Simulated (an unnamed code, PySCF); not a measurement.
Gas-phase reaction (SMILES): Br[Si](Br)(Br)Br [tetrabromosilane] + 4 [H][H] (H2) → 4 Br (HBr) + [SiH4] (SiH4); energy of full hydrogenation.

Structures are relaxed separately at B3LYP-D3(BJ)/def2-TZVP in the unnamed code. Valence correlation only, unless marked. Spin-orbit coupling is left out. The frozen core is the preceding noble-gas configuration, with the filled d and f shells of earlier blocks. No relativistic terms. Basis-set limits of correlation are two-point, X^-3; Hartree-Fock from the larger set. Thermal terms are rigid-rotor harmonic-oscillator values from B3LYP-D3(BJ) frequencies (unnamed code or PySCF) at 298.15 K and 1 atm. 1 Eh = 627.5095 kcal/mol.

```
species           E, CCSD(T)/CBS(def2-TZVPPD,def2-QZVPPD) (unnamed code) (Eh)  E, wB97M-V/def2-TZVPD (unnamed code) (Eh)  H - E (Eh)
----------------  -----------------------------------------------------  -----------------------------------  ----------
Br[Si](Br)(Br)Br                                           -10579.99808                         -10585.74218     0.01367
[H][H] (H2)                                                    -1.17452                             -1.16077     0.01336
Br (HBr)                                                    -2573.28305                          -2574.60901     0.00927
[SiH4] (SiH4)                                                -291.45830                           -291.84546     0.03520
```

Work out ΔE and ΔH at 298.15 K at the first level, then ΔH at the second.


1. ΔE = [4×(-2573.28305) + (-291.45830)] - [(-10579.99808) + 4×(-1.17452)] = 0.10566 Eh = 66.3 kcal/mol at CCSD(T)/CBS(def2-TZVPPD,def2-QZVPPD).
2. The terms H - E add up to 0.00517 Eh, so ΔH = (0.10566 + (0.00517))×627.5095 = 69.5 kcal/mol.
3. At wB97M-V/def2-TZVPD the same steps give ΔE = 65.1 and ΔH = 68.4 kcal/mol, a shift of -1.2 from the first level before rounding.
4. Tabulated enthalpies of formation (Br[Si](Br)(Br)Br -99.3 kcal/mol, CRC Handbook; [H][H] (H2) 0.0 kcal/mol, zero by definition; Br (HBr) -8.6 kcal/mol, ATcT 1.112; [SiH4] (SiH4) 8.2 kcal/mol, G2/97 table) give ΔH = 73.1, so the errors are -3.6 and -4.7 kcal/mol; the tables hold anharmonic motion, scalar relativity, spin-orbit effects, which both levels lack, and core correlation, which the frozen-core level lacks. G2/97 and CRC values are older and not checked against later work.
